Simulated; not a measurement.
Input file:

```yaml
crystal:
  periodic: [false, false, false]
  atoms:
    - {symbol: Si, position_ang: [0.000000, 0.000000, 0.000000]}
    - {symbol: Si, position_ang: [0.000000, 0.000000, 2.505000]}
basis:
  gaussian: {orbitals: "6-31++G**"}
correlation: {method: sc_nevpt2, electrons: outside_noble_gas, active_space: {window: {electrons: 2, orbitals: 2}}}
accuracy: high
scf: {lower_state_search: full}
```

```sh
$ dft run in.yaml --threads 1 --pin off --events-out ev --progress --plain --max-ram 2393MiB
```

Output:

```
731 factors; integrals over basis functions are off by at most 3.5e-9 eV
mean field evaluation 1: about -15718.8844 eV, gradient 4.9e0 eV
mean field evaluation 2: about -15718.8883 eV, gradient 5.0e0 eV
mean field evaluation 4: about -15719.1210 eV, gradient 2.4e-1 eV
mean field evaluation 8: about -15719.1210 eV, gradient 7.2e-4 eV
mean field evaluation 16: about -15719.1210 eV, gradient 3.2e-3 eV
mean field -15719.12098812 eV, -577.6670415104 hartree, gradient 2.2e-8 eV, S^2 0.000000; 2 other end points of the search recorded, 0 dependent functions left out; unrestricted orbitals would lower it
reference -15719.12098812 eV, -577.6670415104 hartree; 14, 14 occupied and 32, 32 virtual orbitals, 731 factors
state -15719.96224168 eV, -577.6979570086 hartree
state -15719.96224168 eV, -577.6979570086 hartree; corrected -15723.10571182 eV, -577.8134774056 hartree
Total energy: -15723.10571182 eV, -577.8134774056 hartree
```

Ran on 1 thread of Arm Neoverse V1, shared host: 2.2 s wall, 0.19 GiB peak host memory.
